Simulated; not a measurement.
Band gap (eV) of solids drawn from the class of sulfides, selenides and tellurides, at two levels: LDA (PAW), and PBEsol (plane waves, PAW).

LDA values are at the measured cell, PBEsol values at the measured cell.

| solid | LDA | PBEsol | shift (eV) |
|---|---|---|---|
| BaAg₂GeS₄ (I-42m, No. 121) | 0.37 | 0.47 | +0.10 |
| HgS (P3₂21, No. 154) | 1.28 | 1.34 | +0.06 |
| rock-salt MgS | 2.56 | 2.70 | +0.14 |
| chalcopyrite CuGaSe₂ | 0.08 | 0.16 | +0.08 |
| GaS (P6₃/mmc, No. 194) | 1.40 | 1.46 | +0.06 |
| GeSe (Pnma, No. 62) | 0.63 | 0.63 | 0.00 |
| SnSe (Pnma, No. 62) | 0.49 | 0.50 | +0.01 |
| CsYCdSe₃ (Cmcm, No. 63) | 1.96 | 2.09 | +0.13 |

The shifts run from 0.00 eV to +0.14 eV, with a median of +0.07 eV.

Over all 8 rows PBEsol is the larger in 7.

Database compounds that came out metallic weren't drawn.

The program's runs of these crystals have no spin polarisation.

Spin–orbit coupling is included only where a level's name says +SOC; with heavier elements it mostly lowers gaps and can invert bands. Density-functional gaps are differences of (generalised) Kohn–Sham levels. The program's density-functional and Hartree–Fock values are scalar-relativistic unless marked +SOC, with PAW data made under PBE.
